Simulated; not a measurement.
Input (B3LYP-D3(BJ)/def2-TZVP):

Input:
```yaml
crystal:
  periodic: [false, false, false]
  atoms:
    - {symbol: O, position_ang: [-0.02640326, 0.01453130, 0.33540080]}
    - {symbol: H, position_ang: [-0.02323482, 0.88700984, -0.16328233]}
    - {symbol: H, position_ang: [-0.00863907, -0.85919668, -0.16129592]}
basis:
  gaussian:
    orbitals: def2-TZVP
hamiltonian:
  xc: b3lyp
  dispersion: d3bj
total_charge: 1
magnetization: {spin_polarized: true, initial_magnetization: 1}
relax: {f_tol: 0.002, max_steps: 150}
```

Output:

```
Functional definition: B3LYP
integrals: 0.00 GiB planned
239 factors; their error is unknown
mean field: 0.08 GiB planned
mean field evaluation 1: about -2060.2474 eV, gradient 5.1e1 eV
mean field evaluation 2: about -2056.7142 eV, gradient 5.8e1 eV
mean field evaluation 4: about -2068.0216 eV, gradient 2.0e-1 eV
mean field evaluation 8: about -2068.0207 eV, gradient 2.9e-3 eV
mean field evaluation 16: about -2067.1513 eV, gradient 7.8e0 eV
mean field -2068.02067792 eV, -75.9983581587 hartree, gradient 3.1e-5 eV, S^2 0.752812; 1 other end points of the search recorded, 0 dependent functions left out
the calculation of the forces begins
reference -2068.02077734 eV, -75.9983618123 hartree; 5, 4 occupied and 38, 39 virtual orbitals, 239 factors
relax step   1: F+E_penalty+E_count = -2068.03625918 eV  Δ(F+E_penalty+E_count) = +0.000e0 eV  max|allowed force component| = 9.704e-1 eV/Å  Δτ_max = 0.0000 Å  (35 SCF iters, accepted)
these checks for a lower state are left out or cut short: starts, cluster_reference, orbital_swaps, neighbouring_geometries, increment
integrals: 0.00 GiB planned
239 factors; their error is unknown
mean field: 0.08 GiB planned
mean field -2068.05601358 eV, -75.9996567203 hartree, gradient 8.4e-6 eV, S^2 0.752806; 0 other end points of the search recorded, 0 dependent functions left out
the calculation of the forces begins
reference -2068.05611267 eV, -75.9996603617 hartree; 5, 4 occupied and 38, 39 virtual orbitals, 239 factors
relax step   2: F+E_penalty+E_count = -2068.07160625 eV  Δ(F+E_penalty+E_count) = -3.535e-2 eV  max|allowed force component| = 6.266e-1 eV/Å  Δτ_max = 0.0219 Å  (33 SCF iters, accepted)
these checks for a lower state are left out or cut short: starts, cluster_reference, orbital_swaps, neighbouring_geometries, increment
integrals: 0.00 GiB planned
239 factors; their error is unknown
mean field: 0.08 GiB planned
mean field evaluation 32: about -2068.0762 eV, gradient 9.1e-6 eV
mean field -2068.07618134 eV, -76.0003978719 hartree, gradient 9.1e-6 eV, S^2 0.752816; 0 other end points of the search recorded, 0 dependent functions left out
the calculation of the forces begins
reference -2068.07627934 eV, -76.0004014732 hartree; 5, 4 occupied and 38, 39 virtual orbitals, 239 factors
relax step   3: F+E_penalty+E_count = -2068.09179243 eV  Δ(F+E_penalty+E_count) = -2.019e-2 eV  max|allowed force component| = 1.063e-1 eV/Å  Δτ_max = 0.0376 Å  (33 SCF iters, accepted)
these checks for a lower state are left out or cut short: starts, cluster_reference, orbital_swaps, neighbouring_geometries, increment
integrals: 0.00 GiB planned
239 factors; their error is unknown
mean field: 0.08 GiB planned
mean field -2068.07667087 eV, -76.0004158617 hartree, gradient 9.2e-6 eV, S^2 0.752814; 0 other end points of the search recorded, 0 dependent functions left out
the calculation of the forces begins
reference -2068.07676906 eV, -76.0004194700 hartree; 5, 4 occupied and 38, 39 virtual orbitals, 239 factors
relax step   4: F+E_penalty+E_count = -2068.09227954 eV  Δ(F+E_penalty+E_count) = -4.871e-4 eV  max|allowed force component| = 6.115e-3 eV/Å  Δτ_max = 0.0052 Å  (34 SCF iters, accepted)
these checks for a lower state are left out or cut short: starts, cluster_reference, orbital_swaps, neighbouring_geometries, increment
integrals: 0.00 GiB planned
239 factors; their error is unknown
mean field: 0.08 GiB planned
mean field -2068.07667254 eV, -76.0004159233 hartree, gradient 9.2e-6 eV, S^2 0.752813; 0 other end points of the search recorded, 0 dependent functions left out
the calculation of the forces begins
reference -2068.07677071 eV, -76.0004195309 hartree; 5, 4 occupied and 38, 39 virtual orbitals, 239 factors
relax step   5: F+E_penalty+E_count = -2068.09228128 eV  Δ(F+E_penalty+E_count) = -1.745e-6 eV  max|allowed force component| = 1.250e-3 eV/Å  Δτ_max = 0.0004 Å  (36 SCF iters, accepted)
integrals: 0.00 GiB planned
239 factors; their error is unknown
mean field: 0.08 GiB planned
mean field evaluation 64: about -2068.0767 eV, gradient 3.7e-3 eV
mean field -2068.07667254 eV, -76.0004159233 hartree, gradient 9.2e-6 eV, S^2 0.752813; 1 other end points of the search recorded, 0 dependent functions left out
the calculation of the forces begins
reference -2068.07677071 eV, -76.0004195309 hartree; 5, 4 occupied and 38, 39 virtual orbitals, 239 factors
Total energy: -2068.09237945 eV, -76.0009931414 hartree
Atom 0 at    -0.027528     0.014499     0.388901 Å, force    -0.000026    -0.000002     0.001250 eV/Å
Atom 1 at    -0.022274     0.839433    -0.190007 Å, force     0.000005     0.000976    -0.000627 eV/Å
Atom 2 at    -0.008475    -0.811587    -0.188071 Å, force     0.000021    -0.000974    -0.000623 eV/Å
Dipole moment:     0.009660    -0.000458    -0.459416 e Å
```
